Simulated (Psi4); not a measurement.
**PBE/cc-pVDZ (Cholesky decomposition, cholesky tolerance 1e-05, sweep point 7) run of BH5O (B(H2O)H3)**

What is the vertical singlet–triplet gap of BH5O (B(H2O)H3) at PBE/cc-pVDZ (Cholesky decomposition, cholesky tolerance 1e-05, sweep point 7)? 

The calculation is run with Psi4 1.11.

**1. The structure to begin with**

BH5O has 7 atoms, charge 0, and is taken as a singlet. As SMILES, `[H]B([H])([H])<-O`. The coordinates come from a GFN2-xTB relaxation.

Bond lengths: B1–O2 1.700 Å, O2–H3 0.963 Å, O2–H4 0.962 Å, B1–H5 1.182 Å, B1–H6 1.191 Å, B1–H7 1.182 Å. Angles: B1–O2–H3 102.2°, B1–O2–H4 102.2°, O2–B1–H5 103.7°, O2–B1–H6 104.3°, O2–B1–H7 103.7°, H3–O2–H4 109.6°, H5–B1–H6 114.2°, H5–B1–H7 114.8°, H6–B1–H7 114.2°.

**2. A single-point energy at PBE/cc-pVDZ (Cholesky decomposition, cholesky tolerance 1e-05, sweep point 7)**

Input file run.py:

```python
import psi4

psi4.set_memory('1600 MB')
psi4.set_num_threads(1)
psi4.set_output_file('psi4.out', False)

molecule = psi4.geometry("""
0 1
B      0.067800    -0.111690    -0.668890
O      0.100820    -0.146640     1.030730
H     -0.836060    -0.142600     1.252490
H      0.486320     0.708910     1.244780
H      1.210120    -0.068530    -0.970290
H     -0.544260     0.876330    -0.930190
H     -0.484730    -1.115770    -0.958620
symmetry c1
""")

psi4.set_options({
    'reference': 'rks',
    'puream': True,
    'scf_type': 'cd',
    'dft_radial_points': 99,
    'dft_spherical_points': 590,
    'cholesky_tolerance': 1e-05,
})

e, wfn = psi4.energy('pbe/cc-pVDZ', molecule=molecule, return_wfn=True)
print(f'total energy {e:.8f} hartree = {e * 27.211386:.5f} eV')
```

Run with:

```sh
$ python run.py
```

psi4.out:

```text
[...]
  Running in c1 symmetry.
[...]
  Nuclear repulsion =   38.322877331886730
[...]
  Multiplicity = 1
[...]
  Nalpha       = 9
  Nbeta        = 9
[...]
    Number of basis functions: 53
[...]
   @RKS iter   1:  -102.69509119599475   -2.40313e-01   1.15333e-02 DIIS/ADIIS
[...]
   @RKS iter   8:  -102.91153078637713   -3.59668e-09   2.26895e-07 DIIS
[...]
    Orbital Energies [Eh]
    ---------------------
    Doubly Occupied:
       1A    -18.865269     2A     -6.462915     3A     -1.024760
       4A     -0.574054     5A     -0.484984     6A     -0.399531
       7A     -0.338709     8A     -0.249021     9A     -0.241690
[...]
  @RKS Final Energy:  -102.91153078637713
   => Energetics <=
    Nuclear Repulsion Energy =             38.3228773318867297
    One-Electron Energy =                -214.9216009616196743
    Two-Electron Energy =                  88.0554750877668937
    DFT Exchange-Correlation Energy =     -14.3682822444110787
    Empirical Dispersion Energy =           0.0000000000000000
    VV10 Nonlocal Energy =                  0.0000000000000000
    Total Energy =                       -102.9115307863771278
[...]
 Multipole Moments:
 ------------------------------------------------------------------------------------
     Multipole            Electronic (a.u.)      Nuclear  (a.u.)        Total (a.u.)
 ------------------------------------------------------------------------------------
 L = 1.  Multiply by 2.5417464519 to convert [e a0] to [Debye]
 Dipole X            :          0.1552644           -0.4776434           -0.3223790
 Dipole Y            :         -0.2203132            0.7347283            0.5144151
 Dipole Z            :          2.3255021           -0.7181296            1.6073725
 Magnitude           :                                                    1.7181960
[...]
```

On the terminal:

```text
total energy -102.91153079 hartree = -2800.36539 eV
```

It took 7.5 s on 1 thread of AMD EPYC 9R45 (Zen 5), shared host; peak memory 0.85 GiB.

**3. The triplet**

Input file calc.py:

```python
import psi4

psi4.set_memory('1600 MB')
psi4.set_num_threads(1)
psi4.set_output_file('run.log', False)

mol = psi4.geometry("""
0 3
B      0.067800    -0.111690    -0.668890
O      0.100820    -0.146640     1.030730
H     -0.836060    -0.142600     1.252490
H      0.486320     0.708910     1.244780
H      1.210120    -0.068530    -0.970290
H     -0.544260     0.876330    -0.930190
H     -0.484730    -1.115770    -0.958620
symmetry c1
""")

psi4.set_options({
    'basis': 'cc-pVDZ',
    'reference': 'uks',
    'puream': True,
    'scf_type': 'cd',
    'dft_radial_points': 99,
    'dft_spherical_points': 590,
    'cholesky_tolerance': 1e-05,
    'maxiter': 150,
})

e = psi4.energy("PBE")
print(f'total energy {e:.8f} hartree = {e * 27.211386:.5f} eV')
```

Run with:

```sh
$ python calc.py
```

run.log:

```text
[...]
  Running in c1 symmetry.
[...]
  Nuclear repulsion =   38.322877331886730
[...]
  Multiplicity = 3
[...]
  Nalpha       = 10
  Nbeta        = 8
[...]
    Number of basis functions: 53
[...]
   @UKS iter   1:  -102.38495034266954    6.98281e-02   1.19426e-02 ADIIS/DIIS
[...]
   @UKS iter  13:  -102.67465746369622   -1.66391e-08   7.27870e-07 DIIS
[...]
   @S^2 Observed:                2.002540401E+00
[...]
    Orbital Energies [Eh]
    ---------------------
    Alpha Occupied:
       1A    -18.857798     2A     -6.544488     3A     -1.017144
       4A     -0.559831     5A     -0.535938     6A     -0.447170
       7A     -0.378386     8A     -0.348519     9A     -0.318978
      10A     -0.046426
    Alpha Virtual:
      11A      0.040537    12A      0.043944    13A      0.086007
      14A      0.112555    15A      0.115948    16A      0.201023
      17A      0.230910    18A      0.258088    19A      0.452777
      20A      0.455292    21A      0.469199    22A      0.536718
      23A      0.537480    24A      0.562239    25A      0.621799
[...]
  @UKS Final Energy:  -102.67465746369622
   => Energetics <=
    Nuclear Repulsion Energy =             38.3228773318867297
    One-Electron Energy =                -214.2461091884943016
    Two-Electron Energy =                  87.5145416936309601
    DFT Exchange-Correlation Energy =     -14.2659673007196073
    Empirical Dispersion Energy =           0.0000000000000000
    VV10 Nonlocal Energy =                  0.0000000000000000
    Total Energy =                       -102.6746574636962208
[...]
 Multipole Moments:
 ------------------------------------------------------------------------------------
     Multipole            Electronic (a.u.)      Nuclear  (a.u.)        Total (a.u.)
 ------------------------------------------------------------------------------------
 L = 1.  Multiply by 2.5417464519 to convert [e a0] to [Debye]
 Dipole X            :          0.2997579           -0.4776434           -0.1778856
 Dipole Y            :         -0.4406487            0.7347283            0.2940796
 Dipole Z            :          0.6506193           -0.7181296           -0.0675103
 Magnitude           :                                                    0.3502624
[...]
```

Standard output:

```text
total energy -102.67465746 hartree = -2793.91974 eV
```

Wall time 14 s (1 thread of AMD EPYC 9R45 (Zen 5), shared host); peak memory 0.87 GiB.

**4. Outcome**

Level: PBE/cc-pVDZ (Cholesky decomposition, cholesky tolerance 1e-05, sweep point 7).

| quantity | value |
| --- | --- |
| singlet: total energy | -102.91153 Eh |
| singlet: dipole moment | 4.37 D |
| singlet: HOMO energy | -6.58 eV |
| singlet: LUMO energy | -0.80 eV |
| singlet: HOMO–LUMO gap | 5.78 eV |
| triplet: total energy | -102.67466 Eh |
| triplet: dipole moment | 0.89 D |
| triplet: HOMO energy (highest over α and β) | -1.26 eV |
| triplet: ⟨S²⟩ | 2.003 |
| vertical energy of the triplet above the singlet | 6.446 eV |

At this shape the triplet lies 6.45 eV (149 kcal/mol) above the singlet.
